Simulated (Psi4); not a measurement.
# C2H3F+ (SMILES [CH2][CH+]F): a chain of runs, part 2 of 2

Psi4 1.11.

## 4. Results

This closing draws on all 2 parts.

```
                                                                         quantity             value
                               run 1, UB97-3c/def2-mTZVP: total energy at the end     -177.38540 Eh
                    run 1, UB97-3c/def2-mTZVP: HOMO energy (highest over α and β)         -15.19 eV
                     run 1, UB97-3c/def2-mTZVP: LUMO energy (lowest over α and β)         -13.60 eV
                                                  run 1, UB97-3c/def2-mTZVP: ⟨S²⟩             0.753
                            run 2, UB97-3c/def2-mTZVP: lowest harmonic wavenumber          369 cm⁻¹
                           run 2, UB97-3c/def2-mTZVP: highest harmonic wavenumber         3233 cm⁻¹
                                     run 2, UB97-3c/def2-mTZVP: zero-point energy      111.9 kJ/mol
run 2, UB97-3c/def2-mTZVP: ideal-gas entropy at 400 K (symmetry number 1 as used)  66.6 cal/(mol K)
```

The optimisation (run 1, UB97-3c/def2-mTZVP) took 8 steps and changed the energy by -0.153 eV. All 12 modes (run 2, UB97-3c/def2-mTZVP) are real, so the shape is a minimum at this level.

Of two timed runs behind this (inputs of 6 atoms), the shorter took 31 s of wall time and the longer 2.3 min, on one thread of Intel Xeon 6975P-C (Granite Rapids). Launch command of the longer: `psi4 -n 1 input.inp input.out`. The hosts were shared with other jobs.
